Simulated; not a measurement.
`CCCNC` + H₂ → ethylmethylamine + CH₄ at 500 K and 1 bar (hydrogenolysis of a C–C bond).

Isolated molecules relaxed with PBE0-D4/def2-TZVP; ΔE leaves out vibrations. CCSD(T)/CBS is the MP2 limit (def2-TZVPP, def2-QZVPP) plus CCSD(T) − MP2 in def2-TZVPP, frozen cores. This one scheme is used for every species. Each species was taken in one conformer, which may not be the lowest.

```tsv
species	CCSD(T)/CBS energy (Eh)	H − E (kJ/mol)	S (J/(mol·K))
`CCCNC`	-213.52694	441.4	405.0
H₂	-1.17544	41.0	145.5
`CCNC`	-174.26710	357.3	359.1
CH₄	-40.46206	135.6	206.8
```

H − E and S are ideal-gas, rigid-rotor, harmonic terms from PBE0-D4/def2-TZVP, for one conformer and one mirror image of each species. For small species the MP2-based limit differs from directly extrapolated CCSD(T) by up to some mEh (0.8 for H₂); such offsets cancel only in part. 1 Eh = 2625.50 kJ/mol, R = 8.31446 J/(mol·K).

By hand: ΔE, ΔH, ΔS and ΔG.

ΔE = (-174.26710) + (-40.46206) − (-213.52694) − (-1.17544) = -0.02678 Eh = -70.3 kJ/mol. Δ(H − E) = 357.3 + 135.6 − 441.4 − 41.0 = 10.5, so ΔH = -59.8 kJ/mol. ΔS = 359.1 + 206.8 − 405.0 − 145.5 = 15.4 J/(mol·K). ΔG = -59.8 − 500 × (15.4)/1000 = -67.5 kJ/mol.

By hand: the equilibrium constant, and the temperature at which ΔG would vanish if ΔH and ΔS stayed fixed.

log₁₀ K = −ΔG/(RT ln 10) = 7.1. ΔH and −TΔS have one sign here, so there is no such temperature.

ΔH outweighs TΔS. A doubt of 5 kJ/mol in ΔE shifts log₁₀ K by 0.5 here. Other conformers and mirror images would add mixing entropy, several J/(mol·K) or more a flexible species. These are equilibria of isolated gas molecules and say nothing of rates. Largest T1 diagnostic: 0.009 (customary marks: 0.02 for closed shells, 0.045 for open ones).

Wall times of runs on species here (2 to 16 atoms): PBE0-D4/def2-TZVPP single point (4 runs), 0.05 to 3.2 s each on 2 to 4 threads; PBE0-D4/def2-TZVP relaxation (4 runs), 0.15 to 18 s each on 2 to 4 threads; MP2/def2-QZVPP single point (2 runs), 29 to 39 s each on 4 threads; CCSD(T)/def2-TZVPP single point (4 runs), 0.1 s to 5.9 min each on 2 to 4 threads. The processor was Intel Xeon Platinum 8581C (where recorded). Some hosts were shared with other jobs. The program was a development build.
